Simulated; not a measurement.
The input, for the program:

```yaml
crystal:
  periodic: [false, false, false]
  atoms:
    - {symbol: Ge, position_ang: [0.000000, -0.055980, 0.745454]}
    - {symbol: B, position_ang: [0.000000, 1.181124, -0.592218]}
    - {symbol: Si, position_ang: [0.000000, -0.274288, -1.770241]}
    - {symbol: H, position_ang: [0.000000, -0.991342, 1.955236]}
basis:
  gaussian: {orbitals: cc-pVDZ}
magnetization: {spin_polarized: false, initial_magnetization: 2}
correlation: {active_space: {ras: {orbitals: [5, 2, 37], electrons: 13, max_holes: 2, max_particles: 2}, fixed_orbitals: true}}
scf: {lower_state_search: off}
output: {forces: true}
```

```sh
$ dft run in.yaml --threads 1 --pin off --events-out ev --progress --plain --max-ram 2393MiB
```

Problem. What does the program do with this input?

Solution. Stopped by an error. The input was made wrong on purpose (electron count of the space is wrong), so the run isn't a sound calculation of what was asked.
```
these checks for a lower state are left out or cut short: starts, cluster_reference, orbital_swaps, neighbouring_geometries, increment
688 factors; integrals over basis functions are off by at most 8.6e-4 eV
mean field evaluation 1: about -65015.1023 eV, gradient 1.5e1 eV
mean field evaluation 2: about -65015.1523 eV, gradient 1.5e1 eV
mean field evaluation 4: about -65016.5019 eV, gradient 2.8e0 eV
mean field evaluation 8: about -65016.7253 eV, gradient 9.2e-1 eV
mean field evaluation 16: about -65016.8327 eV, gradient 6.4e-2 eV
mean field -65016.83288801 eV, -2389.3245386423 hartree, gradient 2.0e-6 eV, S^2 2.000000; 0 other end points of the search recorded, 0 dependent functions left out
reference -65016.83288801 eV, -2389.3245386423 hartree; 27, 25 occupied and 37, 39 virtual orbitals, 688 factors
Error: 13 electrons in 44 orbitals form no window around the highest filled level of the reference
```

The run behind this (4 atoms in its input) lasted 1.2 s of wall time on one thread of Arm Neoverse V2. The host was shared with other jobs. The program was a development build.
